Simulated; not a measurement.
Results of r²SCAN (plane waves, PAW) for zinc-blende HgS (metastable phase).

Run with plane-wave cutoff 560 eV, 10×10×10 k mesh, Fermi–Dirac smearing 0.01 eV, scalar-relativistic PAW data made under PBE.

Pressure at four volumes; x = ln(V/26.044 Å³). One pressure is withheld.

```csv
V (Å³/atom),x,P (GPa)
24.482,-0.0618,4.21
26.044,0.0000,0.00
27.086,0.0392,-2.09
27.607,0.0583,?
```

Q: Pass a parabola P(x) through the three rows shown, estimate the bulk modulus and its pressure derivative near zero pressure, and predict the withheld pressure.

A: Slopes between the rows: (0.00 − (4.21))/(0.0000 − (-0.0618)) = -68.12 and (-2.09 − (0.00))/(0.0392 − (0.0000)) = -53.32 GPa. Their difference over the span 0.1010 is c = 14.80/0.1010 = 146.5 GPa, so P(x) = 4.21 + (-68.12)(x − (-0.0618)) + 146.5 (x − (-0.0618))(x − (0.0000)). At the middle row B = −dP/dx = −[-68.12 + 146.5 × 0.0618] = 59.1 GPa, and B′ = dB/dP = 2c/B = 5.0. At x = 0.0583 the parabola gives -2.95 GPa; the run gives -2.96 GPa. The Birch–Murnaghan fit to the energies at all volumes has B0 = 58.5 GPa and B′ = 4.8.

Spin–orbit coupling is not included; it can open a gap where bands touch, and shift volumes and moduli.
